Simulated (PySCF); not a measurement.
Molecule: `C/C=C/CNC`, C₅H₁₁N.

Cartesian coordinates in Å; atom numbers follow the order of the lines, from 1:
```xyz
17

C     2.7899    0.0459    0.7203
C     1.5758   -0.5182    0.0608
C     0.4548    0.1571   -0.2122
C    -0.7645   -0.4414   -0.8555
N    -1.9656   -0.4480   -0.0410
C    -2.5484    0.8446    0.2211
H     3.6746   -0.0381    0.0669
H     3.0338   -0.5034    1.6452
H     2.6565    1.1070    0.9780
H     1.6239   -1.5785   -0.2253
H     0.4005    1.2182    0.0658
H    -0.5376   -1.4781   -1.1574
H    -1.0017    0.1042   -1.7873
H    -1.7806   -0.9377    0.8312
H    -2.8250    1.3241   -0.7327
H    -3.4767    0.7239    0.8006
H    -1.9043    1.5628    0.7723
```

Geometry PBE0-D3(BJ)/def2-SVP throughout; GIAO in PySCF 2.14.0 with density-fitted response routines, gas phase, one conformer, non-relativistic; equivalent atoms averaged; basis pcSseg-1.

Q: How do the absolute shieldings σ depend on the functional? (a selection of nuclei; ppm; last column core-seconds on shared hosts with different chips, so compare them loosely)

A: 
```tsv
functional	kind	C3	C2	C4	C6	C1	N5	H11	H10	H12/H13	core-s
HF	Hartree–Fock	53.9	55.5	141.9	158.0	171.8	233.6	25.61	26.09	28.90	6.8
LDA	LDA	41.4	41.9	120.0	144.2	159.3	215.4	24.42	25.17	27.58	20
PBE	GGA	46.2	47.2	121.0	143.1	158.0	209.5	24.91	25.64	28.02	25
BLYP	GGA	41.0	41.9	115.0	137.5	153.0	202.2	25.15	25.88	28.19	24
BP86	GGA	45.8	47.0	120.8	142.6	157.6	210.2	25.01	25.72	28.09	25
OPBE	GGA	56.6	58.1	129.7	149.6	163.4	214.9	24.98	25.66	28.09	24
KT2	GGA	57.2	58.2	125.2	146.6	161.6	209.9	25.01	25.77	28.03	36
KT3	GGA	57.9	59.1	125.6	145.9	160.6	206.8	25.22	25.94	28.21	36
B97-D	GGA	49.4	50.6	121.4	142.1	157.0	207.5	25.24	25.94	28.26	36
B3LYP	global hybrid	42.6	43.9	121.5	142.6	157.7	211.1	25.19	25.86	28.32	24
PBE0	global hybrid	48.2	49.4	128.4	148.7	163.2	219.3	25.02	25.67	28.22	24
mPW1PW91	global hybrid	47.3	48.6	127.7	147.7	162.2	218.3	25.11	25.74	28.28	24
WP04	global hybrid	36.6	38.7	116.1	135.1	150.2	200.7	25.76	26.32	28.66	16
B97-2	global hybrid	50.5	51.9	128.2	147.8	162.3	216.8	25.20	25.84	28.33	15
BHandHLYP	global hybrid	45.9	47.3	129.6	148.8	163.5	220.8	25.30	25.90	28.50	15
CAM-B3LYP	range-separated hybrid	43.2	44.4	126.2	146.7	162.0	219.3	25.13	25.76	28.32	21
wB97X-D	range-separated hybrid	47.4	48.7	129.3	148.7	163.7	222.1	25.18	25.79	28.38	20
LC-wPBE	range-separated hybrid	47.9	49.1	135.6	154.1	168.7	231.6	25.14	25.67	28.39	26
```

Q: Which nucleus among those listed moves most, in ppm?

A: N5 (amine nitrogen): from 200.7 ppm with WP04 to 233.6 ppm with HF. The smallest spread is 1.15 ppm, at H10. Proton shifts span only some 12 ppm, so a few tenths of a ppm matter as much there as several ppm in carbon.
